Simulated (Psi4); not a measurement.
# triplet CS at 4 levels

Wanted: a comparison of 4 runs (U-r2SCAN/cc-pVTZ, UB3LYP/cc-pVTZ, UBHLYP/cc-pVTZ, UM06-2X/cc-pVTZ) of triplet CS. 

The results are computed with Psi4 1.11.

7 further runs of the same task are left out: 5 that didn't finish, 2 set aside as unsound or not needed.

### 1 The structure to begin with

The species is CS (2 atoms), meant as a triplet with charge 0. SMILES of the parent species: `[C-]#[S+]`. The bond length is the one measured for the parent species. That shape belongs to the parent species and isn't relaxed for this state.

Bond lengths: C1–S2 1.535 Å.

### 2 Energy and forces at U-r2SCAN/cc-pVTZ (run 1)

Input file job.json:

```json
{
  "schema_name": "qcschema_input",
  "schema_version": 1,
  "molecule": {
    "schema_name": "qcschema_molecule",
    "schema_version": 2,
    "symbols": ["C", "S"],
    "geometry": [0.0, 0.0, 0.0, 0.0, 0.0, 2.90061811],
    "molecular_charge": 0,
    "molecular_multiplicity": 3,
    "fix_symmetry": "c1",
    "fix_com": true,
    "fix_orientation": true
  },
  "driver": "gradient",
  "model": {
    "method": "r2scan",
    "basis": "cc-pVTZ"
  },
  "keywords": {
    "reference": "uks",
    "puream": true,
    "e_convergence": 1e-09,
    "d_convergence": 1e-08,
    "scf_type": "pk",
    "dft_radial_points": 99,
    "dft_spherical_points": 590,
    "maxiter": 200,
    "scf_properties": ["WIBERG_LOWDIN_INDICES", "MULLIKEN_CHARGES", "LOWDIN_CHARGES"]
  }
}
```

Command:

```console
psi4 --qcschema job.json -n 1 --memory 1600MB
```

stdout:

```text
[...]
  Running in c1 symmetry.
[...]
  Nuclear repulsion =   33.096394064780903
[...]
  Multiplicity = 3
[...]
  Nalpha       = 12
  Nbeta        = 10
[...]
    Number of basis functions: 64
[...]
   @UKS iter   1:  -435.93379366492525   -6.24994e-02   7.77884e-03 ADIIS/DIIS
[...]
   @UKS iter  13:  -436.07525568355823   -2.27374e-13   1.95552e-09 DIIS
[...]
   @S^2 Observed:                2.038791447E+00
[...]
  @UKS Final Energy:  -436.07525568355823
   => Energetics <=
    Nuclear Repulsion Energy =             33.0963940647809025
    One-Electron Energy =                -665.9056230473602227
    Two-Electron Energy =                 227.6980638022604921
    DFT Exchange-Correlation Energy =     -30.9640905032394294
    Empirical Dispersion Energy =           0.0000000000000000
    VV10 Nonlocal Energy =                  0.0000000000000000
    Total Energy =                       -436.0752556835582254
[...]
  Mulliken Charges: (a.u.)
   Center  Symbol    Alpha    Beta     Spin     Total
       1     C     3.89272  2.18251  1.71021 -0.07523
       2     S     8.10728  7.81749  0.28979  0.07523
   Total alpha = 12.00000, Total beta = 10.00000, Total charge = -0.00000
  Lowdin Charges: (a.u.)
   Center  Symbol    Alpha    Beta     Spin     Total
       1     C     3.95264  2.33559  1.61705 -0.28822
       2     S     8.04736  7.66441  0.38295  0.28822
  Total alpha = 12.00000, Total beta = 10.00000, Total charge =  0.00000
[...]
  -Total Gradient:
     Atom            X                  Y                   Z
    ------   -----------------  -----------------  -----------------
       1       -0.000000000000     0.000000000000     0.035284761836
       2       -0.000000000000    -0.000000000000    -0.035667377006
[...]
```

The result, in JSON:

```text
{
 "driver": "gradient",
 "model": {
  "method": "r2scan",
  "basis": "cc-pVTZ"
 },
 "success": true,
 "return_result": [-5.26356530095989e-14, 1.3557895128572477e-14, 0.03528476183572676, -5.174675207653316e-15, -4.327216798866425e-14, -0.035667377005717926],
 "properties": {
  "calcinfo_nbasis": 64,
  "calcinfo_nmo": 64,
  "calcinfo_nalpha": 12,
  "calcinfo_nbeta": 10,
  "calcinfo_natom": 2,
  "nuclear_repulsion_energy": 33.0963940647809,
  "return_energy": -436.0752556835582,
  "return_gradient": [-5.26356530095989e-14, 1.3557895128572477e-14, 0.03528476183572676, -5.174675207653316e-15, -4.327216798866425e-14, -0.035667377005717926],
  "scf_one_electron_energy": -665.9056230473602,
  "scf_two_electron_energy": 227.6980638022605,
  "scf_xc_energy": -30.96409050323943,
  "scf_dipole_moment": [-1.142913133889251e-13, -6.420169852617617e-15, -0.05700844259431648],
  "scf_total_energy": -436.0752556835582,
  "scf_total_gradient": [-5.26356530095989e-14, 1.3557895128572477e-14, 0.03528476183572676, -5.174675207653316e-15, -4.327216798866425e-14, -0.035667377005717926],
  "scf_iterations": 13
 }
}
```

Wall time 12 s (1 thread of Intel Xeon 6975P-C (Granite Rapids), shared host); peak memory 0.92 GiB.

### 3 Energy and forces at UB3LYP/cc-pVTZ (run 2)

Input file input.inp:

```
memory 1.6 GB

molecule geom {
  0 3
  C      0.000000     0.000000     0.000000
  S      0.000000     0.000000     1.534941
  symmetry c1
}

set {
  basis                cc-pVTZ
  reference            uks
  puream               true
  e_convergence        1e-09
  d_convergence        1e-08
  scf_type             pk
  dft_radial_points    99
  dft_spherical_points 590
  maxiter              200
}

energy_value = gradient("b3lyp")
```

Command:

```console
psi4 -n 1 input.inp input.out
```

input.out:

```text
[...]
  Running in c1 symmetry.
[...]
  Nuclear repulsion =   33.096394079199136
[...]
  Multiplicity = 3
[...]
  Nalpha       = 12
  Nbeta        = 10
[...]
    Number of basis functions: 64
[...]
   @UKS iter   1:  -436.03038979076695   -1.28849e-01   6.90866e-03 DIIS/ADIIS
[...]
   @UKS iter  13:  -436.13658031442606   -2.84217e-13   1.35113e-09 DIIS
[...]
   @S^2 Observed:                2.021543275E+00
[...]
  @UKS Final Energy:  -436.13658031442606
   => Energetics <=
    Nuclear Repulsion Energy =             33.0963940791991362
    One-Electron Energy =                -665.9130613775043912
    Two-Electron Energy =                 221.6685409988017454
    DFT Exchange-Correlation Energy =     -24.9884540149226027
    Empirical Dispersion Energy =           0.0000000000000000
    VV10 Nonlocal Energy =                  0.0000000000000000
    Total Energy =                       -436.1365803144260553
[...]
  -Total Gradient:
     Atom            X                  Y                   Z
    ------   -----------------  -----------------  -----------------
       1        0.000000000000     0.000000000000     0.037097496117
       2        0.000000000001     0.000000000000    -0.037097060333
[...]
```

Wall time 9 s (1 thread of Intel Xeon 6975P-C (Granite Rapids), shared host); peak memory 0.63 GiB.

Run 3 isn't shown in full; the table further down has it.

### 4 The energy at UM06-2X/cc-pVTZ (run 4)

Input file calc.py:

```python
import psi4

psi4.set_memory(1600000000)
psi4.set_num_threads(1)
psi4.core.set_output_file('cs.out', False)

m = psi4.geometry("""
0 3
C      0.000000     0.000000     0.000000
S      0.000000     0.000000     1.534941
units angstrom
symmetry c1
""")

psi4.set_options({
    'reference': 'uks',
    'puream': True,
    'e_convergence': 1e-09,
    'd_convergence': 1e-08,
    'scf_type': 'pk',
    'dft_radial_points': 99,
    'dft_spherical_points': 590,
    'maxiter': 200,
})

e_tot, wfn = psi4.energy("m06-2x/cc-pVTZ", molecule=m, return_wfn=True)
print('E =', round(e_tot, 9))
for k, v in sorted(psi4.core.scalar_variables().items()):
    print(f'{k:45s} {v:18.10f}')
```

Command:

```console
python calc.py
```

cs.out:

```text
[...]
  Running in c1 symmetry.
[...]
  Nuclear repulsion =   33.096394079199136
[...]
  Multiplicity = 3
[...]
  Nalpha       = 12
  Nbeta        = 10
[...]
    Number of basis functions: 64
[...]
   @UKS iter   1:  -436.04085534725994   -2.86965e-01   4.41474e-03 ADIIS/DIIS
[...]
   @UKS iter  14:  -436.08779988743265   -1.87583e-12   5.76864e-09 DIIS
[...]
   @S^2 Observed:                2.038075836E+00
[...]
  @UKS Final Energy:  -436.08779988743265
   => Energetics <=
    Nuclear Repulsion Energy =             33.0963940791991362
    One-Electron Energy =                -665.9293120045697378
    Two-Electron Energy =                 211.4482223352335382
    DFT Exchange-Correlation Energy =     -14.7031042972956296
    Empirical Dispersion Energy =           0.0000000000000000
    VV10 Nonlocal Energy =                  0.0000000000000000
    Total Energy =                       -436.0877998874326522
[...]
 Multipole Moments:
 ------------------------------------------------------------------------------------
     Multipole            Electronic (a.u.)      Nuclear  (a.u.)        Total (a.u.)
 ------------------------------------------------------------------------------------
 L = 1.  Multiply by 2.5417464519 to convert [e a0] to [Debye]
 Dipole X            :         -0.0000000            0.0000000           -0.0000000
 Dipole Y            :         -0.0000000            0.0000000           -0.0000000
 Dipole Z            :         -0.0524107            0.0110540           -0.0413567
 Magnitude           :                                                    0.0413567
[...]
```

Standard output:

```text
E = -436.087799887
CURRENT ENERGY                                   -436.0877998874
CURRENT REFERENCE ENERGY                         -436.0877998874
DD SOLVATION ENERGY                                 0.0000000000
DFT FUNCTIONAL TOTAL ENERGY                      -436.0877998874
DFT TOTAL ENERGY                                 -436.0877998874
DFT VV10 ENERGY                                     0.0000000000
DFT XC ENERGY                                     -14.7031042973
GRID ELECTRONS ALPHA                               11.9999999775
GRID ELECTRONS BETA                                 9.9999999771
GRID ELECTRONS TOTAL                               21.9999999547
NUCLEAR REPULSION ENERGY                           33.0963940792
ONE-ELECTRON ENERGY                              -665.9293120046
PCM POLARIZATION ENERGY                             0.0000000000
PE ENERGY                                           0.0000000000
SCF ITERATION ENERGY                             -436.0877998874
SCF ITERATIONS                                     14.0000000000
SCF TOTAL ENERGY                                 -436.0877998874
TWO-ELECTRON ENERGY                               211.4482223352
XC GRID RADIAL POINTS                              99.0000000000
XC GRID SPHERICAL POINTS                          590.0000000000
XC GRID TOTAL POINTS                           108494.0000000000
```

It took 9 s on 1 thread of Intel Xeon 6975P-C (Granite Rapids), shared host; peak memory 0.93 GiB.

### 5 The series

| run | level | task | energy (Eh) | dipole moment (D) | HOMO energy (eV) | ⟨S²⟩ | wall time |
| --- | --- | --- | --- | --- | --- | --- | --- |
| 1 | U-r2SCAN/cc-pVTZ | gradient | -436.075256 | 0.14 | -4.34 | 2.039 | 12 s |
| 2 | UB3LYP/cc-pVTZ | gradient | -436.136580 | 0.03 | -5.05 | 2.022 | 9 s |
| 3 | UBHLYP/cc-pVTZ | energy | -436.095821 | 0.18 | -6.54 | 2.041 | 5.7 s |
| 4 | UM06-2X/cc-pVTZ | energy | -436.087800 | 0.11 | -6.38 | 2.038 | 9 s |

### 6 What came out

```
                                 quantity          value
                      run 4: total energy  -436.08780 Eh
                     run 4: dipole moment         0.11 D
run 4: HOMO energy (highest over α and β)       -6.38 eV
 run 4: LUMO energy (lowest over α and β)       -4.22 eV
                              run 4: ⟨S²⟩          2.038
```

What this shows: The dipole moment (its size) runs from 0.03 D (UB3LYP/cc-pVTZ) to 0.18 D (UBHLYP/cc-pVTZ). The two dipoles point in opposite directions. Totals of different functionals can't be ranked against each other. All runs together took 36 s, the longest 12 s.
